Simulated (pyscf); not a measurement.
Optimised with ωB97X-D3(BJ)/def2-SVP in PySCF.

Task: For the elementary gas-phase step HN=SiH–Cl (SMILES N=[SiH]Cl) + H₂ (SMILES [H][H]) → H₂N–SiH₂–Cl (SMILES N[SiH2]Cl) (singlet surface; H–H broken, H–N, H–Si formed), what barrier and reaction energy does ωB97M-D3(BJ)/def2-TZVP give, measured from the separated reactants?

Result: ΔE‡ = 22.5 kcal/mol, ΔE = -59.0 kcal/mol. Zero-point energy shifts the barrier by +2.6 kcal/mol. It is an addition across a multiple bond or ene-type step, with an imaginary mode of 1186i cm⁻¹. At the saddle there is also a short H–Si contact that neither side keeps. HN=SiH–Cl lies 26.4 kcal/mol over its isomer H₂N–Si:–Cl [singlet] (electronic energy, ωB97M-D3(BJ)/def2-TZVP). One saddle was located; it need not be the lowest between these sides.
